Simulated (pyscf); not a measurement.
PySCF, gas phase, ωB97X-D3(BJ)/def2-SVP geometries.

Q: Estimate by transition-state theory the rate constant of HN=Si(NH₂)–Cl + hydrogen (H₂) → HN=SiH–Cl + ammonia (NH₃) (singlet surface; N–Si, H–H broken, H–Si, H–N formed) at 600 K, with ωB97M-D3(BJ)/def2-TZVP energies (ideal gas, 1 atm, RRHO with modes under 100 cm⁻¹ raised to 100, one conformer, R ln 2 for chiral ones without a mode under 150 cm⁻¹; no tunnelling).

A: The electronic barrier is 31.3 kcal/mol and the thermal terms add +18.1, so ΔG‡ = 49.5 kcal/mol. With k_BT/h = 1.25e+13 s⁻¹ and RT = 1.192 kcal/mol, and a volume of 8.18e-20 cm³ per molecule at 1 atm, k = 9.6e-25 cm³ molecule⁻¹ s⁻¹. Wigner's tunnelling factor for 1472i cm⁻¹ would be 1.52, likely too low at so high a frequency. A shift of 1 kcal/mol in the barrier changes k by a factor 2.3. On the product side the descent ends in an adduct with a N–Si contact, 27.2 kcal/mol under the separated species and 45.4 kcal/mol under the saddle at ωB97X-D3(BJ)/def2-TZVP. What is counted as broken (N–Si) persists as a longer contact in the product adduct; parting that adduct is a step of its own. At the saddle there is also a short H–Si contact that neither side keeps. HN=SiH–Cl lies 26.4 kcal/mol over its isomer H₂N–Si:–Cl [singlet] (electronic energy, ωB97M-D3(BJ)/def2-TZVP). One saddle was located; it need not be the lowest between these sides.
